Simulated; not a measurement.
in.yaml

```yaml
crystal:
  periodic: [false, false, false]
  atoms:
    - {symbol: Si, position_ang: [-0.880072, 0.000000, 0.000000]}
    - {symbol: H, position_ang: [-1.374944, 1.399708, 0.000000]}
    - {symbol: H, position_ang: [-1.374943, -0.699854, 1.212183]}
    - {symbol: H, position_ang: [-1.374944, -0.699854, -1.212183]}
    - {symbol: H, position_ang: [0.952928, 0.000000, 0.000000]}
    - {symbol: N, position_ang: [1.992928, 0.000000, 0.000000]}
basis:
  gaussian: {orbitals: def2-SVP}
magnetization: {spin_polarized: false, initial_magnetization: 3}
correlation: {active_space: {window: {electrons: 5, orbitals: 5}, states: [{multiplicity: 4, weights: [1, 1]}], root: 5}}
```

```sh
$ dft run in.yaml --threads 1 --pin off --events-out ev --progress --plain --max-ram 2393MiB
```

(1) What does the program do with this input?

Results:

(1) Refused. The input was made wrong on purpose (root beyond the states), so the run isn't a sound calculation of what was asked.
```
Error: the active space averages no state 5, counted from zero
```

Run time: the run behind this (6 atoms in its input) lasted 0.03 s of wall time on one thread of Arm Neoverse V2. The host was shared, and the program was a development build.
